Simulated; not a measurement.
hcp Tl, treated with LDA (PAW).

Settings: plane-wave cutoff 520 eV, 24×24×12 k mesh (along the axes of the cell as run), Fermi–Dirac smearing of a width set by the program, scalar-relativistic PAW data made under PBE.

Computed at the level's own relaxed cell.

Hill averages of the elastic tensor: K = 42.6 GPa, G = 6.3 GPa. Volume 27.290 Å³/atom, mean atomic mass 204.383 u.

Q: Work out the density, the sound velocities of a polycrystal and the elastic Debye temperature at this level.

A: ρ = 1.66054 × 204.383/27.290 = 12.436 g/cm³. v_l = √[(K + 4G/3)/ρ] = 2.025 km/s and v_t = √(G/ρ) = 0.712 km/s. The mean follows from 3/v_m³ = 1/v_l³ + 2/v_t³: v_m = 0.809 km/s. Θ_D = (ħ/k_B) v_m (6π²/V)^(1/3) = 76.38 K Å s/km × 0.809 × 1.2946 Å⁻¹ = 80 K, counting all atoms of the cell.
